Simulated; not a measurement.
in.yaml

```yaml
crystal:
  periodic: [false, false, false]
  atoms:
    - {symbol: B, position_ang: [0.000760, -0.230307, 0.750469]}
    - {symbol: O, position_ang: [-0.000073, 0.152711, -0.532572]}
    - {symbol: H, position_ang: [0.047891, 0.610262, 1.594350]}
    - {symbol: H, position_ang: [-0.054886, -0.564062, -1.190045]}
basis:
  gaussian: {orbitals: cc-pVDZ}
magnetization: {spin_polarized: true, initial_magnetization: 1}
correlation: {method: mp2, electrons: outside_noble_gas}
```

```sh
$ dft run in.yaml --threads 1 --pin off --events-out ev --progress --plain --max-ram 2393MiB
```

Output:

```
346 factors; integrals over basis functions are off by at most 9.7e-4 eV
mean field evaluation 1: about -2737.9826 eV, gradient 2.0e1 eV
mean field evaluation 2: about -2737.9839 eV, gradient 2.0e1 eV
mean field evaluation 4: about -2739.9113 eV, gradient 2.4e0 eV
mean field evaluation 8: about -2740.0061 eV, gradient 1.6e-1 eV
mean field -2740.00671585 eV, -100.6933895643 hartree, gradient 2.4e-6 eV, S^2 0.753369; 0 other end points of the search recorded, 0 dependent functions left out
2 core orbitals not correlated: weight in the atoms' cores, before any rotation towards them, 1.000 or more for the frozen orbitals, at most 0.000 for the correlated occupied ones
reference -2740.00671585 eV, -100.6933895643 hartree; 6, 5 occupied and 30, 31 virtual orbitals, 346 factors
second order -6.93583242 eV of doubles, -0.00000000 eV of singles
Total energy: -2746.94254827 eV, -100.9482767046 hartree
```

Ran on 1 thread of AMD EPYC 7B13, shared host: 0.18 s wall, 0.09 GiB peak host memory.
